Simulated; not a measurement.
Input (RPA@PBE/cc-pVTZ):

Input:
```yaml
crystal:
  periodic: [false, false, false]
  atoms:
    - {symbol: C, position_ang: [0.00780358, 0.53696486, -0.00372461]}
    - {symbol: C, position_ang: [0.00985896, -0.18844531, 1.29236932]}
    - {symbol: C, position_ang: [0.01042448, -0.20636333, -1.28962507]}
    - {symbol: H, position_ang: [-0.19667664, 1.60001769, -0.01114656]}
    - {symbol: H, position_ang: [0.17924347, 0.48020137, 2.13732987]}
    - {symbol: H, position_ang: [0.18018110, 0.45049265, -2.14370979]}
    - {symbol: H, position_ang: [-0.94627277, -0.70455808, 1.47473043]}
    - {symbol: H, position_ang: [0.78002945, -0.96799317, 1.31426117]}
    - {symbol: H, position_ang: [0.78060211, -0.98613760, -1.30035846]}
    - {symbol: H, position_ang: [-0.94562886, -0.72496020, -1.46522451]}
basis:
  gaussian:
    orbitals: cc-pVTZ
hamiltonian:
  xc: pbe
magnetization: {spin_polarized: true, initial_magnetization: 1}
correlation: {method: rpa, electrons: outside_noble_gas}
```

Output:

```
Functional definition: PBE
integrals: 0.30 GiB planned
1046 factors; integrals over basis functions are off by at most 1.1e-3 eV
mean field: 0.84 GiB planned
mean field evaluation 1: about -3207.9856 eV, gradient 5.1e1 eV
mean field evaluation 2: about -3207.9763 eV, gradient 5.1e1 eV
mean field evaluation 4: about -3219.9281 eV, gradient 7.2e0 eV
mean field evaluation 8: about -3220.1946 eV, gradient 1.6e-1 eV
mean field evaluation 16: about -3220.1948 eV, gradient 3.7e-5 eV
mean field -3220.19475225 eV, -118.3399744187 hartree, gradient 1.4e-6 eV, S^2 0.753663; 0 other end points of the search recorded, 0 dependent functions left out
3 core orbitals not correlated
reference -3201.42611370 eV, -117.6502396739 hartree; 10, 9 occupied and 175, 176 virtual orbitals, 1046 factors
Total energy: -3225.52445150 eV, -118.5358372536 hartree
```

It need not be the lowest isomer of its formula.
